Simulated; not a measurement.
**Nudged elastic band run: C$_{2}$H$_{6}$FNOS**

Input file:

```yaml
crystal:
  periodic: [false, false, false]
  atoms:
    - { symbol: "N", position_ang: [-1.45522, -0.44278, 0.893662] }
    - { symbol: C, position_ang: [-0.462799, 0.277592, 0.267288] }
    - { symbol: O, position_ang: [-1.002725, 0.895946, -0.850188] }
    - { symbol: F, position_ang: [0.07862, 1.365477, 1.13061] }
    - { symbol: C, position_ang: [0.775279, -0.538761, -0.029392] }
    - { symbol: S, position_ang: [2.025175, 0.590396, -0.868171] }
    - { symbol: H, position_ang: [-2.399294, -0.066248, 0.83724] }
    - { symbol: H, position_ang: [-1.216357, -1.019646, 1.694714] }
    - { symbol: H, position_ang: [-0.265018, 1.416147, -1.278911] }
    - { symbol: H, position_ang: [1.222595, -0.921147, 0.902702] }
    - { symbol: H, position_ang: [0.519682, -1.372346, -0.702378] }
    - { symbol: H, position_ang: [2.257062, -0.23973, -1.963276] }
basis:
  gaussian: { orbitals: "6-31G" }
hamiltonian:
  xc: lda
neb:
  order_check: false
  images: 9
  f_tol: 0.05
  max_iterations: 33
  initial_path: idpp
  final_atoms:
    - { symbol: "N", position_ang: [-1.45607953, -0.44248132, 0.89284362] }
    - { symbol: C, position_ang: [-0.46315956, 0.2774551, 0.26729642] }
    - { symbol: O, position_ang: [-1.00114459, 0.89787531, -0.85018126] }
    - { symbol: F, position_ang: [0.07939049, 1.3649321, 1.13155551] }
    - { symbol: C, position_ang: [0.7754358, -0.53888021, -0.02815732] }
    - { symbol: S, position_ang: [2.02624982, 0.58796203, -0.86887302] }
    - { symbol: H, position_ang: [-1.2174034, -1.02325045, 1.69138293] }
    - { symbol: H, position_ang: [-2.40039927, -0.06607499, 0.83825792] }
    - { symbol: H, position_ang: [-0.2618051, 1.41741732, -1.27770474] }
    - { symbol: H, position_ang: [1.22282398, -0.91799476, 0.90524057] }
    - { symbol: H, position_ang: [0.52089502, -1.37448443, -0.69904025] }
    - { symbol: H, position_ang: [2.25219634, -0.23757569, -1.96872039] }
```

Command:

```bash
$ dft run input.yaml --threads 1 --pin off --max-ram 2048MiB --backend cpu --events-out ev --progress --plain --runs-dir out
```

Output, in part (warnings, iteration lines, the closing report on the highest movable image, with atoms numbered from 0):

```
NEB end point (image 0): max|allowed force component| = 1.070e-2 eV/Å (the criterion of neb.relax_end_points is 1.000e-2)
NEB end point (image 10): max|allowed force component| = 1.181e-2 eV/Å (the criterion of neb.relax_end_points is 1.000e-2)
NEB iter   1: max|band force component| = 2.073e0 eV/Å  barrier→ = 0.4626 eV  barrier← = 0.4626 eV  Δτ_max = 0.1419 Å  (295 SCF iters)
NEB iter   2: max|band force component| = 9.851e-1 eV/Å  barrier→ = 0.2720 eV  barrier← = 0.2720 eV  Δτ_max = 0.1278 Å  (247 SCF iters)
NEB iter   3: max|band force component| = 3.357e-1 eV/Å  barrier→ = 0.1997 eV  barrier← = 0.1997 eV  CI = image 5  Δτ_max = 0.1081 Å  (242 SCF iters)
NEB iter   4: max|band force component| = 1.809e-1 eV/Å  barrier→ = 0.1826 eV  barrier← = 0.1826 eV  CI = image 5  Δτ_max = 0.1114 Å  (242 SCF iters)
NEB iter   5: max|band force component| = 2.463e-1 eV/Å  barrier→ = 0.1765 eV  barrier← = 0.1765 eV  CI = image 5  Δτ_max = 0.0504 Å  (242 SCF iters)
NEB iter   6: max|band force component| = 1.076e-1 eV/Å  barrier→ = 0.1749 eV  barrier← = 0.1749 eV  CI = image 5  Δτ_max = 0.0368 Å  (250 SCF iters)
NEB iter   7: max|band force component| = 3.533e-2 eV/Å  barrier→ = 0.1741 eV  barrier← = 0.1741 eV  CI = image 5  Δτ_max = 0.0000 Å  (503 SCF iters)
Total energy: -19156.01397775 eV, -703.9705292697 hartree
Atom 0 at    -1.338856    -0.466329     1.065621 Å, force     0.000912     0.013941    -0.013404 eV/Å
Atom 1 at    -0.340536     0.289631     0.425579 Å, force    -0.014938     0.009526    -0.000337 eV/Å
Atom 2 at    -0.882062     1.168860    -0.514425 Å, force     0.010251    -0.001933     0.000289 eV/Å
Atom 3 at     0.302462     1.054896     1.461558 Å, force    -0.008577    -0.004903     0.001536 eV/Å
Atom 4 at     0.746450    -0.591199    -0.154169 Å, force     0.004553    -0.006164    -0.010077 eV/Å
Atom 5 at     2.005167     0.466091    -1.081978 Å, force     0.004798     0.005583     0.011314 eV/Å
Atom 6 at    -2.031611    -0.892951     0.449895 Å, force     0.004006    -0.005054     0.012289 eV/Å
Atom 7 at    -1.712433    -0.034628     1.911894 Å, force     0.007646    -0.007598    -0.004339 eV/Å
Atom 8 at    -0.124689     1.570039    -1.035839 Å, force     0.002718     0.002852    -0.002582 eV/Å
Atom 9 at     1.255783    -1.115728     0.667314 Å, force     0.002482    -0.001484     0.001189 eV/Å
Atom 10 at     0.309370    -1.325604    -0.850928 Å, force    -0.002546    -0.002412     0.006984 eV/Å
Atom 11 at     1.887955    -0.178178    -2.310621 Å, force    -0.011307    -0.002354    -0.002861 eV/Å
Dipole moment:    -0.250127    -0.482430    -0.365983 e Å
```

The run converged. A vibrational analysis at the climbing image gives one clearly imaginary mode, 130i cm⁻¹: a first-order saddle point. Limits of this set-up: no polarisation functions.

Final band (atoms are numbered from 1 in the order of the input):

| image | path coordinate (Å) | energy (kcal/mol) | dihedral H7–N1–C2–F4 (°) |
| --- | --- | --- | --- |
| 0 | 0.00 | 0.0 | 85 |
| 1 | 0.38 | 0.5 | 99 |
| 2 | 0.76 | 1.7 | 116 |
| 3 | 1.14 | 3.0 | 134 |
| 4 | 1.52 | 3.8 | 150 |
| 5 | 1.90 | 4.0 | 166 |
| 6 | 2.32 | 3.9 | -175 |
| 7 | 2.74 | 3.5 | -151 |
| 8 | 3.15 | 2.2 | -121 |
| 9 | 3.57 | 0.6 | -90 |
| 10 | 3.99 | 0.0 | -67 |

The run took 3.2 min on 1 thread of Arm Neoverse V2, on a shared host, peak memory 0.13 GiB.
